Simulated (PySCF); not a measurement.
These 7 structures share the formula C5H8O. Method: PBE0-D3(BJ)/def2-SVP geometry optimisation, gas phase (PySCF). Energies are electronic, without zero-point or thermal terms, for one conformer each. No frequencies were run at this level. Point groups hold within 0.08 Å.

Problem. Order them by energy at this level, lowest first, and give relative energies in kJ/mol.
A. `[CH2:1]1[CH2:2][C@@H:3]2[O:4][C@@H:5]2[CH2:6]1` with C6–C1–C2–C3 29°, C1–C2–C3–O4 45°, C2–C3–O4–C5 -99°, C3–O4–C5–C6 99°
B. `[CH3:1][C@H:2]1[C@@H:3]2[C@@H:4]([OH:5])[C@H:6]12` with C3–C4–O5–H 161°
C. `[CH3:1][CH:2]1[CH2:3][C:4](=[O:5])[CH2:6]1` with C1–C2–C3–C4 -133°, C2–C3–C4–O5 -164°, C3–C4–C6–C2 -12°, C1–C2–C6–C4 133°
D. `[CH2:1]=[C:2]1[CH2:3][CH2:4][C@@H:5]1[OH:6]` with C4–C5–O6–H 176°, C1–C2–C3–C4 -147°, C2–C3–C4–C5 -19°, C3–C4–C5–O6 142°, C1–C2–C5–C4 148°
E. `[CH3:1][C:2](=[O:3])[CH:4]1[CH2:5][CH2:6]1` with C1–C2–C4–C5 -150°
F. `[CH3:1][O:2][C@@H:3]1[C@@H:4]2[CH2:5][C@H:6]12` with C1–O2–C3–C4 -77°
G. `[CH3:1][C@@H:2]([OH:3])[CH:4]1[CH:5]=[CH:6]1` with C1–C2–O3–H 78°, C1–C2–C4–C5 -84°

Solution. C (0.0), E (1.6), A (18.0), D (92.8), B (148.7), F (183.3), G (202.8).

As drawn, the lowest has a four-membered ring and a C=O bond, which the highest lacks; the highest has a three-membered ring, an O–H bond and a C=C bond outside aromatic rings, which the lowest lacks. Neighbours about 10 kJ/mol apart or less (CC1CC(=O)C1 and CC(=O)C1CC1) can change places with a better method, another conformer or zero-point energy.

| SMILES | E (Eh) | E rel (kJ/mol) | dipole (D) | point group | A, B, C (MHz) |
| --- | --- | --- | --- | --- | --- |
| CC1CC(=O)C1 | -270.04376 | 0.0 | 2.96 | Cs | 9544, 2421, 2097 |
| CC(=O)C1CC1 | -270.04315 | 1.6 | 2.76 | near Cs | 7242, 2647, 2313 |
| C1C[C@@H]2O[C@@H]2C1 | -270.03690 | 18.0 | 1.91 | Cs | 5768, 4596, 3275 |
| C=C1CC[C@@H]1O | -270.00843 | 92.8 | 1.22 | C1 | 4778, 4012, 2376 |
| C[C@H]1[C@@H]2[C@@H](O)[C@H]12 | -269.98714 | 148.7 | 1.18 | – | 14278, 2085, 2051 |
| CO[C@@H]1[C@@H]2C[C@@H]21 | -269.97396 | 183.3 | 1.59 | C1 | 8862, 2687, 2590 |
| C[C@@H](O)C1C=C1 | -269.96651 | 202.8 | 1.74 | C1 | 6499, 2884, 2440 |

Time and hardware: 7 timed runs behind this (PBE0-D3(BJ)/def2-SVP geometry optimisation; inputs of 14 atoms) took 29 to 68 s of wall time each (median 46 s), on one thread of various Arm Neoverse and Intel Xeon processors (where recorded). Some hosts were shared, so the times are rough.
